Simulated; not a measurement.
Two structures of CH₃FOS, singlet, reached by relaxing down either side of one saddle point (PBE0-D4/def2-TZVP). Energies are electronic, without zero-point energy. Program: an electronic-structure code. Basis: def2-TZVPP and def2-QZVPP. Cores are frozen in the correlated methods. Extrapolation: Hartree–Fock as exp(−7.88 √X), correlation as X^−2.97. First:

```xyz
7
angstrom
H -0.1571 -1.4290 -0.2507
S 1.1099 -1.0412 -0.5213
C 0.8573 0.6295 -0.1076
H 1.7751 1.2242 -0.2391
O -0.1682 1.1400 0.2811
H -1.4351 0.1272 0.4232
F -1.9819 -0.6507 0.4144
```

Second:

H1  (-0.823, -1.381, -0.056)
S2  (1.126, -0.995, -0.516)
C3  (0.875, 0.571, -0.125)
H4  (1.682, 1.300, -0.198)
O5  (-0.225, 1.128, 0.294)
H6  (-0.947, 0.458, 0.356)
F7  (-1.689, -1.082, 0.245)
(Å)

(1) Which bonds change from the first to the second?

(2) Give the saddle point's structure and its height above each. (An estimate is asked for; the value comes from the calculation.)

No T1 diagnostic of these runs exceeds 0.019.

Answers

(1) CH₂OS ([O][CH][SH]) + HF → CH₂OS ([OH][CH][S]) + HF; bonds formed: H1–F7, O5–H6; bonds broken: H1–S2, H6–F7.

(2) By the calculation: 0.573 eV above the first and 0.545 eV above the second (CCSD(T) at an estimated basis limit (MP2 extrapolated from triple and quadruple zeta, plus CCSD(T) − MP2 in triple zeta)).
```
7
angstrom
H -0.4851 -1.2543 -0.1239
S 0.9907 -1.0631 -0.4928
C 0.7930 0.5634 -0.1034
H 1.6587 1.2217 -0.2074
O -0.2723 1.0900 0.2997
H -1.0797 0.2505 0.3502
F -1.6053 -0.8083 0.2777
```

Labels in which every atom is bracketed show which atoms are joined, not bond orders.

For scale, one of the runs: CCSD(T)/def2-TZVPP, 177 basis functions, launched by `dft run in.yaml --threads 2 --pin off --events-out ev --progress --plain --max-ram 4352MiB`. Hardware: 2 CPU threads of an Arm Neoverse V2, shared host. Wall time 41 s; peak host memory 1.7 GiB.
